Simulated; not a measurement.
System: rock-salt YN. Method: PBEsol (plane waves, PAW).

Numerical settings: plane-wave cutoff 520 eV, 12×12×12 k mesh, Fermi–Dirac smearing 0.01 eV, scalar-relativistic PAW data made under PBE.

Cell (relaxed at this level):

```cif
data_NY
_chemical_formula_sum 'Y1 N1'
_space_group_name_H-M_alt 'P 1'
_space_group_IT_number 1
_cell_length_a 3.43400
_cell_length_b 3.43400
_cell_length_c 3.43400
_cell_angle_alpha 60.000
_cell_angle_beta 60.000
_cell_angle_gamma 60.000
loop_
_space_group_symop_operation_xyz
  'x, y, z'
loop_
_atom_site_label
_atom_site_type_symbol
_atom_site_fract_x
_atom_site_fract_y
_atom_site_fract_z
_atom_site_occupancy
Y1 Y 0.00000 0.00000 0.00000 1
N1 N 0.50000 0.50000 0.50000 1
```

Task: What does this level give for the bulk modulus, smallest direct gap on the k points sampled and Γ–Γ gap?

Result: 
bulk modulus: 171 GPa
smallest direct gap on the k points sampled: 0.45 eV
Γ–Γ gap: 3.13 eV

Spin–orbit coupling is not included; it can close the smallest gap of 0.08 eV.

The computed numbers hold no vibrational or temperature effects.

Cost on a shared machine: roughly 21 core-seconds.

The program is a code for electronic structure.
